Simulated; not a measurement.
`CC(C)[SiH3]` + silanol → disiloxane + propane at 600 K and 1 bar (ligand exchange at the Si–C bond).

Gas-phase electronic energies from the program, PBE0-D4/def2-TZVP geometries. CBS: MP2 limit from def2 TZ/QZ plus the TZ coupled-cluster correction, frozen cores.

```
        species  CCSD(T)/CBS energy (Eh)  H − E (kJ/mol)  S (J/(mol·K))
  `CC(C)[SiH3]`               -409.25569           374.6          427.0
      `O[SiH3]`               -366.69042           135.7          307.9
`[SiH3]O[SiH3]`               -657.01000           196.3          409.5
          `CCC`               -118.98051           315.9          335.6
```

H − E and S are ideal-gas, rigid-rotor, harmonic terms from PBE0-D4/def2-TZVP. 1 Eh = 2625.50 kJ/mol, R = 8.31446 J/(mol·K).

Q: By hand: ΔE, ΔH, ΔS and ΔG.

A: ΔE = (-657.01000) + (-118.98051) − (-409.25569) − (-366.69042) = -0.04440 Eh = -116.6 kJ/mol. Δ(H − E) = 196.3 + 315.9 − 374.6 − 135.7 = 1.9, so ΔH = -114.7 kJ/mol. ΔS = 409.5 + 335.6 − 427.0 − 307.9 = 10.2 J/(mol·K). ΔG = -114.7 − 600 × (10.2)/1000 = -120.8 kJ/mol.

Q: By hand: the equilibrium constant, and the temperature at which ΔG would vanish if ΔH and ΔS stayed fixed.

A: log₁₀ K = −ΔG/(RT ln 10) = 10.5. ΔH and −TΔS have one sign here, so there is no such temperature.

The number of gas molecules stays the same, so ΔS is small and ΔH decides. A doubt of 5 kJ/mol in ΔE shifts log₁₀ K by 0.4 here. Modes under 60 cm⁻¹, often nearly free rotors, make the harmonic entropy too high. These are equilibria of isolated gas molecules and say nothing of rates. Largest T1 diagnostic: 0.011 (customary marks: 0.02 for closed shells, 0.045 for open ones).

Wall times of runs on species here (6 to 14 atoms): PBE0-D4/def2-TZVP relaxation (4 runs), 6 to 16 s each; PBE0-D4/def2-TZVP vibrational analysis (4 runs), 22 s to 2.5 min each. They ran on 2 to 4 threads of AMD EPYC 7B13 or Arm Neoverse V2 (where recorded). Some hosts were shared, so the times are rough. The program was a development build.
